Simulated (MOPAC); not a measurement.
# PM6-DH2 run of C5H8 (Ethenylcyclopropane), part 2 of 2

MOPAC 23.2.5. Earlier steps stand in the parts before.

## 3. The doublet cation: the energy at PM6-DH2

File input.mop:

```
1SCF DISP DOUBLET CHARGE=1 PM6-DH2 AUX(PRECISION=6) T=10M THREADS=1
C5H8 energy

C -1.965118 1 -1.130570 1 -0.044628 1
C -1.107963 1 -0.111754 1 0.007280 1
C 0.363440 1 -0.290674 1 -0.005478 1
C 1.232877 1 0.721319 1 -0.746800 1
C 1.244412 1 0.689015 1 0.764803 1
H -3.037285 1 -1.000839 1 -0.036065 1
H -1.667454 1 -2.167378 1 -0.099646 1
H -1.454399 1 0.922899 1 0.061857 1
H 0.683370 1 -1.342068 1 -0.030184 1
H 0.764182 1 1.555979 1 -1.263092 1
H 2.098429 1 0.367939 1 -1.301868 1
H 0.784564 1 1.501090 1 1.323336 1
H 2.118444 1 0.312612 1 1.290776 1
```

Launch:

```console
$ mopac input.mop
```

input.out:

```text
MOPAC v23.2.5
PM6-DH2 CALCULATION RESULTS

 *  PM6-DH2    - CORRECT DISPERSION AND HYDROGEN BOND TERMS USING PM6-DH2
 *  DOUBLET    - SPIN STATE DEFINED AS A DOUBLET
 *
 *
 *
 *                 CHARGE ON SYSTEM = +1
 *
 *
 *
 *  1SCF       - DO 1 SCF AND THEN STOP
 *  THREADS=1  - MULTI-THREADING NOT USED
 *  AUX        - OUTPUT AUXILIARY INFORMATION
 *  DISP       - PRINT DISPERSION AND HYDROGEN BOND ENERGIES
1SCF DISP DOUBLET CHARGE=1 PM6-DH2 AUX(PRECISION=6) T=10M THREADS=1
 C5H8 energy

   ATOM   CHEMICAL          X               Y               Z
  NUMBER   SYMBOL      (ANGSTROMS)     (ANGSTROMS)     (ANGSTROMS)

     1       C         -1.96511800  *  -1.13057000  *  -0.04462800  *
     2       C         -1.10796300  *  -0.11175400  *   0.00728000  *
     3       C          0.36344000  *  -0.29067400  *  -0.00547800  *
     4       C          1.23287700  *   0.72131900  *  -0.74680000  *
     5       C          1.24441200  *   0.68901500  *   0.76480300  *
     6       H         -3.03728500  *  -1.00083900  *  -0.03606500  *
     7       H         -1.66745400  *  -2.16737800  *  -0.09964600  *
     8       H         -1.45439900  *   0.92289900  *   0.06185700  *
     9       H          0.68337000  *  -1.34206800  *  -0.03018400  *
    10       H          0.76418200  *   1.55597900  *  -1.26309200  *
    11       H          2.09842900  *   0.36793900  *  -1.30186800  *
    12       H          0.78456400  *   1.50109000  *   1.32333600  *
    13       H          2.11844400  *   0.31261200  *   1.29077600  *

          CARTESIAN COORDINATES

    NO.       ATOM           X           Y           Z

     1         C         -1.9651     -1.1306     -0.0446
     2         C         -1.1080     -0.1118      0.0073
     3         C          0.3634     -0.2907     -0.0055
     4         C          1.2329      0.7213     -0.7468
     5         C          1.2444      0.6890      0.7648
     6         H         -3.0373     -1.0008     -0.0361
     7         H         -1.6675     -2.1674     -0.0996
     8         H         -1.4544      0.9229      0.0619
     9         H          0.6834     -1.3421     -0.0302
    10         H          0.7642      1.5560     -1.2631
    11         H          2.0984      0.3679     -1.3019
    12         H          0.7846      1.5011      1.3233
    13         H          2.1184      0.3126      1.2908

           Empirical Formula: C5 H8  =    13 atoms

      MOLECULAR POINT GROUP   :   Cs

 DOUBLET STATE CALCULATION

          UHF CALCULATION, NO. OF ALPHA ELECTRONS =   14
                           NO. OF BETA  ELECTRONS =   13

 -------------------------------------------------------------------------------
 1SCF DISP DOUBLET CHARGE=1 PM6-DH2 AUX(PRECISION=6) T=10M THREADS=1
 C5H8 energy

     1SCF WAS SPECIFIED, SO BFGS WAS NOT USED
     SCF FIELD WAS ACHIEVED

                              PM6-DH2 CALCULATION

          FINAL HEAT OF FORMATION =        243.42891 KCAL/MOL =    1018.50655 KJ/MOL

          TOTAL ENERGY            =     -16385.21259 KCAL/MOL = ELECTRONIC ENERGY + CORE-CORE REPULSION
          ENERGY OF ATOMS         =      16629.21183 KCAL/MOL
                              SUM =        243.99925 KCAL/MOL
          DISPERSION ENERGY       =         -0.57034 KCAL/MOL
                              SUM =        243.42891 KCAL/MOL = FINAL HEAT OF FORMATION

          TOTAL ENERGY            =       -710.53007 EV
          ELECTRONIC ENERGY       =      -2828.17882 EV
          CORE-CORE REPULSION     =       2117.64875 EV
          COSMO AREA              =        123.28 SQUARE ANGSTROMS
          COSMO VOLUME            =        109.28 CUBIC ANGSTROMS

          IONIZATION POTENTIAL    =         16.558146 EV
          ALPHA SOMO LUMO (EV)    =        -16.558 -6.145
          BETA  SOMO LUMO (EV)    =        -16.843 -8.991
          NO. OF ALPHA ELECTRONS  =         14
          NO. OF BETA  ELECTRONS  =         13
          MOLECULAR WEIGHT        =         68.1182         POINT GROUP:  Cs

          MOLECULAR DIMENSIONS (Angstroms)

            Atom       Atom       Distance
            H    13    H     6     5.48336
            H    10    H     7     3.56918
            H    11    H    12     3.11492

          SCF CALCULATIONS        =          1

          WALL-CLOCK TIME         =      0.008 SECONDS
          COMPUTATION TIME        =      0.007 SECONDS

   ATOM   CHEMICAL          X               Y               Z
  NUMBER   SYMBOL      (ANGSTROMS)     (ANGSTROMS)     (ANGSTROMS)

     1       C         -1.96511800  *  -1.13057000  *  -0.04462800  *
     2       C         -1.10796300  *  -0.11175400  *   0.00728000  *
     3       C          0.36344000  *  -0.29067400  *  -0.00547800  *
     4       C          1.23287700  *   0.72131900  *  -0.74680000  *
     5       C          1.24441200  *   0.68901500  *   0.76480300  *
     6       H         -3.03728500  *  -1.00083900  *  -0.03606500  *
     7       H         -1.66745400  *  -2.16737800  *  -0.09964600  *
     8       H         -1.45439900  *   0.92289900  *   0.06185700  *
     9       H          0.68337000  *  -1.34206800  *  -0.03018400  *
    10       H          0.76418200  *   1.55597900  *  -1.26309200  *
    11       H          2.09842900  *   0.36793900  *  -1.30186800  *
    12       H          0.78456400  *   1.50109000  *   1.32333600  *
    13       H          2.11844400  *   0.31261200  *   1.29077600  *

                             CARTESIAN COORDINATES

   1    C       -1.965118000    -1.130570000    -0.044628000
   2    C       -1.107963000    -0.111754000     0.007280000
   3    C        0.363440000    -0.290674000    -0.005478000
   4    C        1.232877000     0.721319000    -0.746800000
   5    C        1.244412000     0.689015000     0.764803000
   6    H       -3.037285000    -1.000839000    -0.036065000
   7    H       -1.667454000    -2.167378000    -0.099646000
   8    H       -1.454399000     0.922899000     0.061857000
   9    H        0.683370000    -1.342068000    -0.030184000
  10    H        0.764182000     1.555979000    -1.263092000
  11    H        2.098429000     0.367939000    -1.301868000
  12    H        0.784564000     1.501090000     1.323336000
  13    H        2.118444000     0.312612000     1.290776000

           Empirical Formula: C5 H8  =    13 atoms

      MOLECULAR POINT GROUP   :   Cs

          ALPHA EIGENVALUES
 -36.08739 -33.86726 -27.96642 -26.48215 -25.74882 -22.32611 -22.11686 -20.37480
 -19.51993 -18.80789 -18.06240 -17.60714 -16.97717 -16.55815  -6.14453  -3.09332
  -2.33890  -1.95979  -1.27775  -1.26160  -0.75389  -0.11874  -0.00333   0.22764
   0.71519   1.02766   1.21252   1.34373

           BETA EIGENVALUES
 -35.98641 -33.58885 -27.85271 -26.37089 -25.64081 -22.15752 -21.97940 -20.22127
 -19.40521 -18.01395 -17.57289 -17.39017 -16.84321  -8.99147  -4.94771  -2.81760
  -2.19483  -1.88691  -1.19918  -1.16090  -0.71382  -0.01802   0.12508   0.26580
   0.73445   1.05426   1.23717   1.36307

              NET ATOMIC CHARGES AND DIPOLE CONTRIBUTIONS

  ATOM NO.   TYPE          CHARGE      No. of ELECS.   s-Pop       p-Pop
    1          C          -0.064156        4.0642     1.16365     2.90051
    2          C           0.116791        3.8832     1.14741     2.73580
    3          C          -0.238837        4.2388     1.09982     3.13902
    4          C          -0.197453        4.1975     1.09929     3.09817
    5          C          -0.200881        4.2009     1.09892     3.10196
    6          H           0.203762        0.7962     0.79624
    7          H           0.199617        0.8004     0.80038
    8          H           0.188913        0.8111     0.81109
    9          H           0.208425        0.7916     0.79157
   10          H           0.187968        0.8120     0.81203
   11          H           0.203744        0.7963     0.79626
   12          H           0.188194        0.8118     0.81181
   13          H           0.203912        0.7961     0.79609
 DIPOLE           X         Y         Z       TOTAL
 POINT-CHG.    -2.306    -0.772    -0.040     2.432
 HYBRID        -0.346    -0.256    -0.005     0.431
 SUM           -2.652    -1.028    -0.045     2.845

          ATOMIC ORBITAL ELECTRON POPULATIONS

     Atom    s        px        py        pz
    1  C   1.16365   1.13145   1.10542   0.66364
    2  C   1.14741   0.98806   1.07930   0.66843
    3  C   1.09982   0.94765   1.10296   1.08840
    4  C   1.09929   1.06025   1.02592   1.01200
    5  C   1.09892   1.06170   1.03307   1.00719
    6  H   0.79624
    7  H   0.80038
    8  H   0.81109
    9  H   0.79157
   10  H   0.81203
   11  H   0.79626
   12  H   0.81181
   13  H   0.79609

                    (SZ)    =    0.500000
                    (S**2)  =    0.767042

          ATOMIC ORBITAL SPIN POPULATIONS

    Atom   Total    s     px     py     pz
         Atomic
    1  C  0.6152  0.012  0.020  0.021  0.563
    2  C  0.1495 -0.001 -0.002 -0.002  0.153
    3  C  0.0986 -0.002 -0.005 -0.002  0.107
    4  C  0.0943  0.003  0.046  0.043  0.002
    5  C  0.0870  0.003  0.043  0.039  0.002
    6  H -0.0196 -0.020
    7  H -0.0197 -0.020
    8  H -0.0049 -0.005
    9  H -0.0032 -0.003
   10  H -0.0012 -0.001
   11  H  0.0024  0.002
   12  H -0.0010 -0.001
   13  H  0.0027  0.003

 *                    *
 * JOB ENDED NORMALLY *
 *                    *

 TOTAL JOB TIME:             0.02 SECONDS

 == MOPAC DONE ==
```

Wall time 0.04 s (1 thread of Intel Xeon 6975P-C (Granite Rapids), shared host).

## 4. What came out

What follows sums up all 2 parts.

Level: PM6-DH2.

```
                                          quantity           value
                 run 2, PM6-DH2: heat of formation   26.2 kcal/mol
        run 2, PM6-DH2: lowest harmonic wavenumber         80 cm⁻¹
       run 2, PM6-DH2: highest harmonic wavenumber       2793 cm⁻¹
                 run 2, PM6-DH2: zero-point energy    279.4 kJ/mol
                      doublet cation: total energy    -26.11150 Eh
        doublet cation: HOMO energy (over α and β)       -16.56 eV
        doublet cation: LUMO energy (over α and β)        -8.99 eV
                 doublet cation: dispersion energy    -2.39 kJ/mol
                 doublet cation: heat of formation  243.4 kcal/mol
                              doublet cation: ⟨S²⟩           0.767
vertical ionisation energy (to the doublet cation)        9.422 eV
```

**Reading.** The vertical ionisation energy comes to 9.42 eV (909 kJ/mol). All 33 modes (run 2, PM6-DH2) are real, so the shape is a minimum at this level.
